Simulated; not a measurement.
Results of BLYP (plane waves, PAW) for chalcopyrite CdSnAs2.

Numerical settings: plane-wave cutoff 520 eV, 8×8×8 k mesh, Fermi–Dirac smearing 0.01 eV, scalar-relativistic PAW data made under PBE.

The volume scan:

```json
[
 {"V (Å³/atom)": "30.102", "E − E_lowest (meV/atom)": "6.62"},
 {"V (Å³/atom)": "30.729", "E − E_lowest (meV/atom)": "1.60"},
 {"V (Å³/atom)": "31.356", "E − E_lowest (meV/atom)": "0.00"},
 {"V (Å³/atom)": "31.983", "E − E_lowest (meV/atom)": "1.44"},
 {"V (Å³/atom)": "32.610", "E − E_lowest (meV/atom)": "5.59"}
]
```

**Question.** What bulk modulus B0 and pressure derivative B′ does a third-order Birch–Murnaghan fit give?

**Answer.** V0 = 31.360 Å³/atom, B0 = 38.8 GPa, B′ = 4.8 (fit to the energies at full precision).

Shape and atoms are relaxed at each volume.

Note: the relaxation could not lower the start's symmetry, so the cell can be a saddle point above a distorted one; this level leaves the solid without a gap, although one is measured.

Spin–orbit coupling is not included.

Static lattice: no zero-point or thermal effects.
